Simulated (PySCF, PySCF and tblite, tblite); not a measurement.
# C₄H₆O: conformers and averaged spectra, part 2 of 3

PySCF and tblite. Atoms count from 0. The steps go on from the part before.

## (7) Shieldings, conformer 2: wB97X-D/pcSseg-1 in chloroform

The job: settings as JSON, then the geometry in Å.

```
{"job": {"xc": "wB97X-D", "basis": "pcSseg-1", "solvent": "chloroform", "kind": "nmr", "pop": false}, "charge": 0, "multiplicity": 1}
C      1.335040     1.085021    -0.386869
C      1.066185    -0.150092     0.047369
C     -0.265570    -0.811349     0.010759
C     -1.439965    -0.055368    -0.561458
O     -0.382661    -1.939093     0.438908
H      2.343949     1.501030    -0.324505
H      0.564922     1.729434    -0.820415
H      1.850708    -0.780281     0.478308
H     -1.620816     0.873315     0.001633
H     -1.252713     0.227810    -1.608772
H     -2.330491    -0.692930    -0.509125
```

The program printed:

```text
coarse grid: 9152 points
cycle   1  E = -230.9645347420  dE =  6.829e-01  |g| = 8.060e-01  |ddm| = 2.865e+00
cycle   2  E = -230.8410327606  dE =  1.235e-01  |g| = 1.201e+00  |ddm| = 1.613e+00
cycle   3  E = -231.0934447393  dE = -2.524e-01  |g| = 5.353e-02  |ddm| = 1.029e+00
cycle   4  E = -231.0941593482  dE = -7.146e-04  |g| = 2.886e-02  |ddm| = 6.122e-02
cycle   5  E = -231.0943725717  dE = -2.132e-04  |g| = 6.374e-03  |ddm| = 3.215e-02
cycle   6  E = -231.0943865488  dE = -1.398e-05  |g| = 2.312e-03  |ddm| = 1.231e-02
cycle   7  E = -231.0943886817  dE = -2.133e-06  |g| = 1.086e-03  |ddm| = 4.633e-03
final grid: 88272 points
cycle   8  E = -231.1364801090  dE = -1.339e-04  |g| = 3.122e-03  |ddm| = 3.456e-02
cycle   9  E = -231.1364824074  dE = -2.298e-06  |g| = 1.793e-03  |ddm| = 6.164e-03
cycle  10  E = -231.1364830848  dE = -6.775e-07  |g| = 5.829e-04  |ddm| = 1.970e-03
cycle  11  E = -231.1364831685  dE = -8.370e-08  |g| = 3.285e-04  |ddm| = 7.192e-04
cycle  12  E = -231.1364831876  dE = -1.903e-08  |g| = 4.990e-05  |ddm| = 3.507e-04
cycle  13  E = -231.1364831887  dE = -1.167e-09  |g| = 3.156e-05  |ddm| = 1.325e-04
cycle  14  E = -231.1364831890  dE = -3.114e-10  |g| = 9.044e-06  |ddm| = 5.012e-05
converged SCF energy = -231.1364831890

GIAO shielding tensors (ppm)
atom      isotropic    diamagn.    paramagn.     s11        s22        s33       span
  0 C       42.760     257.148    -214.387    -85.637     46.282    167.636    253.273
  1 C       37.680     257.442    -219.762    -69.206     51.155    131.091    200.298
  2 C      -21.554     249.267    -270.820   -105.605    -59.517    100.461    206.066
  3 C      157.206     251.920     -94.714    138.296    145.331    187.990     49.693
  4 O     -319.092     402.712    -721.805   -896.510   -377.054    316.287   1212.797
  5 H       24.777      28.451      -3.675     22.427     24.551     27.352      4.926
  6 H       24.799      31.722      -6.923     21.886     24.466     28.045      6.158
  7 H       25.130      31.271      -6.141     23.117     23.928     28.345      5.228
  8 H       28.776      30.347      -1.571     25.438     28.538     32.352      6.914
  9 H       28.775      29.716      -0.941     25.435     28.543     32.346      6.911
 10 H       29.432      28.843       0.589     26.216     28.125     33.955      7.740
```

It took 14 s on 1 thread of Arm Neoverse N1, shared host; peak memory 0.62 GiB.

This run: HOMO -9.42 eV, LUMO 0.16 eV; dipole 4.16 D.

## (8) Single-point energy, conformer 2: CAM-B3LYP/def2-TZVP in chloroform

The job, as its differences from that of step 7:

```diff
@@ -1,2 +1,2 @@
-{"job": {"xc": "wB97X-D", "basis": "pcSseg-1", "solvent": "chloroform", "kind": "nmr", "pop": false}, "charge": 0, "multiplicity": 1}
+{"job": {"xc": "CAM-B3LYP", "basis": "def2-TZVP", "solvent": "chloroform", "kind": "sp"}, "charge": 0, "multiplicity": 1}
 C      1.335040     1.085021    -0.386869
```

The program printed:

```text
coarse grid: 9152 points
cycle   1  E = -231.0897916779  dE =  6.437e-01  |g| = 8.168e-01  |ddm| = 2.455e+00
cycle   2  E = -230.9023307872  dE =  1.875e-01  |g| = 1.342e+00  |ddm| = 2.702e+00
cycle   3  E = -231.2179110882  dE = -3.156e-01  |g| = 7.849e-02  |ddm| = 2.047e+00
cycle   4  E = -231.2191934693  dE = -1.282e-03  |g| = 3.884e-02  |ddm| = 8.622e-02
cycle   5  E = -231.2195504639  dE = -3.570e-04  |g| = 5.883e-03  |ddm| = 3.942e-02
cycle   6  E = -231.2195607581  dE = -1.029e-05  |g| = 2.268e-03  |ddm| = 1.276e-02
cycle   7  E = -231.2195623920  dE = -1.634e-06  |g| = 9.618e-04  |ddm| = 6.324e-03
final grid: 88272 points
cycle   8  E = -231.2157208608  dE = -3.262e-05  |g| = 3.822e-03  |ddm| = 5.071e-02
cycle   9  E = -231.2157206164  dE =  2.443e-07  |g| = 4.200e-03  |ddm| = 6.213e-03
cycle  10  E = -231.2157241090  dE = -3.493e-06  |g| = 9.291e-04  |ddm| = 3.323e-03
cycle  11  E = -231.2157242463  dE = -1.373e-07  |g| = 1.923e-04  |ddm| = 8.106e-04
cycle  12  E = -231.2157242536  dE = -7.325e-09  |g| = 7.464e-05  |ddm| = 4.007e-04
cycle  13  E = -231.2157242549  dE = -1.298e-09  |g| = 1.651e-05  |ddm| = 1.025e-04
cycle  14  E = -231.2157242550  dE = -1.007e-10  |g| = 5.815e-06  |ddm| = 3.946e-05
converged SCF energy = -231.2157242550
```

Wall time 14 s (1 thread of Arm Neoverse N1, shared host); peak memory 0.8 GiB.

This run: HOMO -8.95 eV, LUMO -0.48 eV; dipole 4.21 D.

## (9) Couplings, conformer 1: B3LYP/pcJ-1

The job: settings as JSON, then the geometry in Å.

```
{"job": {"xc": "B3LYP", "basis": "pcJ-1", "kind": "j"}, "charge": 0, "multiplicity": 1}
C     -1.990049    -0.103065    -0.144919
C     -0.751749     0.395303    -0.188044
C      0.408607    -0.392568     0.329970
C      1.759350     0.266435     0.225145
O      0.266147    -1.496652     0.805836
H     -2.855192     0.450795    -0.516644
H     -2.148652    -1.100580     0.276212
H     -0.554936     1.389333    -0.602393
H      1.760849     1.218071     0.780722
H      2.533815    -0.399133     0.624764
H      1.982040     0.512400    -0.825606
```

The program printed:

```text
coarse grid: 9152 points
cycle   1  E = -231.0572236317  dE =  5.277e-01  |g| = 8.513e-01  |ddm| = 2.670e+00
cycle   2  E = -230.5231162090  dE =  5.341e-01  |g| = 1.843e+00  |ddm| = 3.072e+00
cycle   3  E = -231.1898719361  dE = -6.668e-01  |g| = 2.063e-01  |ddm| = 2.514e+00
cycle   4  E = -231.1991901810  dE = -9.318e-03  |g| = 7.170e-02  |ddm| = 2.056e-01
cycle   5  E = -231.2003454303  dE = -1.155e-03  |g| = 1.292e-02  |ddm| = 5.272e-02
cycle   6  E = -231.2003720099  dE = -2.658e-05  |g| = 6.958e-03  |ddm| = 1.139e-02
cycle   7  E = -231.2003831463  dE = -1.114e-05  |g| = 1.871e-03  |ddm| = 5.517e-03
cycle   8  E = -231.2003839525  dE = -8.061e-07  |g| = 4.463e-04  |ddm| = 2.277e-03
final grid: 88272 points
cycle   9  E = -231.2511348374  dE = -1.034e-04  |g| = 6.194e-03  |ddm| = 1.501e-02
cycle  10  E = -231.2511189691  dE =  1.587e-05  |g| = 1.084e-02  |ddm| = 1.119e-02
cycle  11  E = -231.2511415765  dE = -2.261e-05  |g| = 2.141e-03  |ddm| = 9.263e-03
cycle  12  E = -231.2511423999  dE = -8.234e-07  |g| = 4.011e-04  |ddm| = 2.081e-03
cycle  13  E = -231.2511424322  dE = -3.233e-08  |g| = 1.234e-04  |ddm| = 2.876e-04
cycle  14  E = -231.2511424361  dE = -3.850e-09  |g| = 2.108e-05  |ddm| = 1.086e-04
cycle  15  E = -231.2511424362  dE = -9.061e-11  |g| = 1.053e-05  |ddm| = 2.518e-05
converged SCF energy = -231.2511424362

Indirect spin-spin couplings (Hz)
  i      j    bonds     total        FC       PSO       DSO        SD
  0 C    1 C    1     75.231    85.279   -10.193     0.144         -
  0 C    2 C    2     -0.062    -0.832     0.784    -0.014         -
  0 C    3 C    3      1.806     1.527     0.365    -0.085         -
  0 C    4 O    3     -3.157    -2.215    -0.952     0.011         -
  0 C    5 H    1    169.927   169.424     0.006     0.497         -
  0 C    6 H    1    171.905   171.463    -0.125     0.568         -
  0 C    7 H    2      0.056     1.853    -1.256    -0.541         -
  0 C    9 H    4      2.175     2.188     0.355    -0.368         -
  0 C   10 H    4      0.151     0.159     0.262    -0.269         -
  1 C    2 C    1     53.677    55.573    -2.174     0.278         -
  1 C    3 C    2     19.383    19.526    -0.144     0.001         -
  1 C    4 O    2     -2.375    -1.922    -0.491     0.037         -
  1 C    5 H    2      0.357     2.136    -1.265    -0.515         -
  1 C    6 H    2     -3.725    -1.671    -1.621    -0.433         -
  1 C    7 H    1    164.071   163.005     0.250     0.815         -
  1 C    8 H    3      0.075     0.098    -0.059     0.036         -
  1 C    9 H    3      6.758     6.788     0.399    -0.429         -
  1 C   10 H    3      0.114     0.135    -0.062     0.041         -
  2 C    3 C    1     45.633    47.361    -1.969     0.241         -
  2 C    4 O    1     33.646    13.793    19.928    -0.075         -
  2 C    5 H    3     11.660    11.642     0.440    -0.421         -
  2 C    6 H    3      7.378     7.552    -0.209     0.034         -
  2 C    7 H    2      8.195     8.632    -0.343    -0.095         -
  2 C    8 H    2     -5.258    -5.175    -0.090     0.007         -
  2 C    9 H    2     -6.063    -5.644    -0.355    -0.064         -
  2 C   10 H    2     -5.176    -5.085    -0.097     0.005         -
  3 C    4 O    2     -1.857    -3.901     1.998     0.045         -
  3 C    5 H    4      0.858     0.798     0.371    -0.311         -
  3 C    7 H    3     -0.180    -0.230    -0.017     0.066         -
  3 C    8 H    1    129.712   127.772     1.315     0.625         -
  3 C    9 H    1    142.581   141.022     0.935     0.623         -
  3 C   10 H    1    129.837   127.901     1.312     0.625         -
  4 O    6 H    4      0.161     0.450    -0.141    -0.148         -
  4 O    7 H    3     -1.591    -2.078     0.142     0.345         -
  4 O    8 H    3     -2.352    -2.797     0.173     0.271         -
  4 O    9 H    3     -1.370    -2.078     0.679     0.029         -
  4 O   10 H    3     -2.372    -2.829     0.183     0.274         -
  5 H    6 H    2      2.937     2.789     3.667    -3.519         -
  5 H    7 H    3     10.918    11.348     0.302    -0.733         -
  5 H    9 H    5      0.378     0.463     1.252    -1.337         -
  6 H    7 H    3     18.128    18.692     2.633    -3.197         -
  7 H    8 H    4      0.190     0.168    -0.730     0.752         -
  7 H    9 H    4      0.861     0.911     1.588    -1.638         -
  7 H   10 H    4      0.192     0.168    -0.752     0.776         -
  8 H    9 H    2    -13.049   -13.142     2.783    -2.690         -
  8 H   10 H    2    -20.531   -20.687     2.573    -2.417         -
  9 H   10 H    2    -12.883   -12.976     2.787    -2.694         -
```

Wall time 23 s (1 thread of Arm Neoverse N1, shared host); peak memory 0.81 GiB.

Key values: HOMO -7.10 eV, LUMO -1.84 eV; dipole 2.79 D.

## (10) Couplings, conformer 2: B3LYP/pcJ-1

The job: settings as JSON, then the geometry in Å.

```
{"job": {"xc": "B3LYP", "basis": "pcJ-1", "kind": "j"}, "charge": 0, "multiplicity": 1}
C      1.335040     1.085021    -0.386869
C      1.066185    -0.150092     0.047369
C     -0.265570    -0.811349     0.010759
C     -1.439965    -0.055368    -0.561458
O     -0.382661    -1.939093     0.438908
H      2.343949     1.501030    -0.324505
H      0.564922     1.729434    -0.820415
H      1.850708    -0.780281     0.478308
H     -1.620816     0.873315     0.001633
H     -1.252713     0.227810    -1.608772
H     -2.330491    -0.692930    -0.509125
```

The program printed:

```text
coarse grid: 9152 points
cycle   1  E = -231.0570374579  dE =  5.284e-01  |g| = 8.452e-01  |ddm| = 2.693e+00
cycle   2  E = -230.5400219697  dE =  5.170e-01  |g| = 1.808e+00  |ddm| = 2.974e+00
cycle   3  E = -231.1880453971  dE = -6.480e-01  |g| = 2.127e-01  |ddm| = 2.450e+00
cycle   4  E = -231.1979334169  dE = -9.888e-03  |g| = 7.681e-02  |ddm| = 2.113e-01
cycle   5  E = -231.1991841615  dE = -1.251e-03  |g| = 2.299e-02  |ddm| = 6.286e-02
cycle   6  E = -231.1993018570  dE = -1.177e-04  |g| = 7.753e-03  |ddm| = 2.081e-02
cycle   7  E = -231.1993165283  dE = -1.467e-05  |g| = 1.735e-03  |ddm| = 6.428e-03
cycle   8  E = -231.1993171336  dE = -6.054e-07  |g| = 4.470e-04  |ddm| = 2.030e-03
final grid: 88272 points
cycle   9  E = -231.2507778571  dE = -1.094e-04  |g| = 6.354e-03  |ddm| = 2.029e-02
cycle  10  E = -231.2507609261  dE =  1.693e-05  |g| = 1.112e-02  |ddm| = 1.130e-02
cycle  11  E = -231.2507850065  dE = -2.408e-05  |g| = 2.276e-03  |ddm| = 9.322e-03
cycle  12  E = -231.2507859574  dE = -9.510e-07  |g| = 4.167e-04  |ddm| = 2.186e-03
cycle  13  E = -231.2507859939  dE = -3.647e-08  |g| = 7.869e-05  |ddm| = 2.991e-04
cycle  14  E = -231.2507859952  dE = -1.256e-09  |g| = 2.837e-05  |ddm| = 6.926e-05
cycle  15  E = -231.2507859953  dE = -1.719e-10  |g| = 1.311e-05  |ddm| = 3.141e-05
converged SCF energy = -231.2507859953

Indirect spin-spin couplings (Hz)
  i      j    bonds     total        FC       PSO       DSO        SD
  0 C    1 C    1     71.537    81.705   -10.311     0.142         -
  0 C    2 C    2      2.269     1.795     0.486    -0.012         -
  0 C    3 C    3     -0.643    -0.614    -0.031     0.002         -
  0 C    4 O    3     -3.711    -1.948    -1.827     0.064         -
  0 C    5 H    1    170.893   170.260     0.136     0.498         -
  0 C    6 H    1    165.044   164.363     0.119     0.562         -
  0 C    7 H    2      0.594     2.322    -1.192    -0.537         -
  0 C    8 H    4      0.686     0.794    -0.194     0.086         -
  0 C    9 H    4      0.692     0.800    -0.195     0.087         -
  0 C   10 H    4      1.960     2.009     0.313    -0.361         -
  1 C    2 C    1     54.785    56.844    -2.337     0.277         -
  1 C    3 C    2     17.788    17.960    -0.162    -0.011         -
  1 C    4 O    2     -5.505    -4.493    -1.044     0.033         -
  1 C    5 H    2     -1.053     0.763    -1.317    -0.499         -
  1 C    6 H    2     -2.082    -0.152    -1.453    -0.477         -
  1 C    7 H    1    168.571   167.809    -0.063     0.825         -
  1 C    8 H    3     -0.638    -0.508    -0.092    -0.038         -
  1 C    9 H    3     -0.636    -0.506    -0.093    -0.037         -
  1 C   10 H    3      4.719     4.770     0.392    -0.443         -
  2 C    3 C    1     45.104    46.721    -1.863     0.245         -
  2 C    4 O    1     33.526    12.864    20.733    -0.072         -
  2 C    5 H    3     13.683    13.726     0.345    -0.388         -
  2 C    6 H    3      7.455     7.540    -0.175     0.091         -
  2 C    7 H    2      1.143     1.604    -0.363    -0.098         -
  2 C    8 H    2     -5.176    -5.090    -0.097     0.011         -
  2 C    9 H    2     -5.142    -5.054    -0.098     0.010         -
  2 C   10 H    2     -5.952    -5.547    -0.363    -0.042         -
  3 C    4 O    2     -1.966    -3.723     1.712     0.045         -
  3 C    5 H    4     -0.404    -0.390     0.312    -0.327         -
  3 C    6 H    4      0.171     0.098    -0.187     0.260         -
  3 C    7 H    3      3.037     3.063     0.450    -0.476         -
  3 C    8 H    1    130.323   128.373     1.299     0.651         -
  3 C    9 H    1    130.416   128.467     1.298     0.651         -
  3 C   10 H    1    142.499   140.907     0.951     0.640         -
  4 O    5 H    4      0.271     0.334    -0.277     0.214         -
  4 O    6 H    4      0.570     0.607    -0.255     0.217         -
  4 O    7 H    3     -1.519    -1.615     0.071     0.025         -
  4 O    8 H    3     -2.167    -2.675     0.238     0.270         -
  4 O    9 H    3     -2.172    -2.683     0.240     0.271         -
  4 O   10 H    3     -1.542    -2.233     0.666     0.024         -
  5 H    6 H    2      0.873     0.697     3.571    -3.395         -
  5 H    7 H    3     12.453    12.866     0.259    -0.671         -
  5 H    8 H    5      0.172     0.258     0.940    -1.026         -
  5 H    9 H    5      0.169     0.255     0.940    -1.026         -
  6 H    7 H    3     20.009    20.539     2.638    -3.168         -
  7 H    8 H    4     -0.459    -0.349     1.504    -1.614         -
  7 H    9 H    4     -0.454    -0.344     1.503    -1.612         -
  7 H   10 H    4      1.342     1.452     1.725    -1.835         -
  8 H    9 H    2    -19.490   -19.649     2.534    -2.375         -
  8 H   10 H    2    -13.744   -13.846     2.704    -2.602         -
  9 H   10 H    2    -13.692   -13.794     2.707    -2.605         -
```

Wall time 24 s (1 thread of Arm Neoverse N1, shared host); peak memory 0.83 GiB.

Key values: HOMO -7.11 eV, LUMO -1.91 eV; dipole 3.25 D.

(Continued in part 3 of 3.)
